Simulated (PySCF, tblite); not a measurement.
# bromide and 2 × hydrogen fluoride

A gas-phase complex of bromide and 2 × hydrogen fluoride; charge -1, singlet. The structure comes from a short search (6 tight-binding starts) and was relaxed by PBE0-D3(BJ)/def2-TZVPD; another way of binding may lie lower. Frequencies by PBE0-D3(BJ)/def2-SVPD show no clear imaginary mode.

| part | name | SMILES | atoms | charge | multiplicity |
| --- | --- | --- | --- | --- | --- |
| 1 | bromide | [Br-] | 1 | -1 | 1 |
| 2 | hydrogen fluoride | F | 2–3 | 0 | 1 |
| 3 | hydrogen fluoride | F | 4–5 | 0 | 1 |

```xyz
5

Br    0.128    0.161   -0.512
F     1.600   -2.267    0.678
H     1.142   -1.499    0.327
F    -0.047    2.419    1.575
H     0.019    1.702    0.939
```
Atom numbers follow the order of the file, from 1.

| contact | kind (by geometry) | distance (Å) | angle (°) |
| --- | --- | --- | --- |
| H3···Br1 | hydrogen bond | 2.119 | 178 |
| H5···Br1 | hydrogen bond | 2.119 | 178 |

Interaction energies are complex less parts, with the parts frozen as they stand in it; counterpoise-corrected, in kcal/mol (PySCF).

Task: Give the interaction energy at each level run.

Result: 
```tsv
level	interaction	superposition error removed
wB97M-D3(BJ)/def2-TZVPD	-38.67	-0.20
PBE0-D3(BJ)/def2-TZVPD	-41.54	-0.23
RI-MP2/def2-TZVPD	-37.27	-2.05
```

Task: What holds them together? Decompose the wB97M-D3(BJ)/def2-TZVPD energy: frozen parts, their antisymmetrised product, then relaxation.

Result: electrostatic -46.5, Pauli repulsion +31.5, orbital relaxation -22.6, dispersion correction -1.2 kcal/mol, which sum to the value before the counterpoise correction; the Pauli term holds the exchange-correlation of the frozen density too. Of the attraction, 66 % is electrostatic, 32 % is orbital relaxation, 2 % is dispersion correction.

Task: Are the pair energies additive?

Result: The pairs sum to -40.18 kcal/mol (1–2 -20.8, 1–3 -20.8, 2–3 1.4); the rest of +1.51 is a many-body weakening.

The parts were also relaxed and run alone, at the levels used for the complex: shieldings by PBE0/aug-pcSseg-2; core levels by delta-SCF with SCAN, aug-pcX-2 on the ionised atom and aug-pcseg-1 elsewhere, spin-free X2C.

Task: What does binding change?

Result: 
```
              property   alone  in the complex  change
        F2–H3 bond (Å)   0.921           0.961  +0.040
 shielding of H3 (ppm)   29.18           22.62   -6.56
shielding of Br1 (ppm)  3127.3          2954.7  -172.6
 shielding of H5 (ppm)   29.18           22.62   -6.56
 shielding of F2 (ppm)   410.9           359.1   -51.8
 F2 1s core level (eV)  694.15          687.65   -6.50
```

Density functionals tend to overstate the lengthening and the red shift of so strongly bound an X–H bond.

Task: What are the binding energy from relaxed parts (wB97M-D3(BJ)/def2-TZVPD), and ΔH and ΔG of association at 298.15 K and 1 atm?

Result: -36.93 kcal/mol, -34.32 with zero-point energy; ΔH -36.1 and ΔG -22.3 kcal/mol, from harmonic vibrations by PBE0-D3(BJ)/def2-SVPD with low modes damped.

Shieldings and excitations lack spin-orbit coupling, which matters at and next to atoms heavier than Zn.

The 6 runs behind this took 4.4 min in all, one thread each of Arm Neoverse N1 on a shared host, launched as `OMP_NUM_THREADS=1 python cluster_run.py task.json out`.
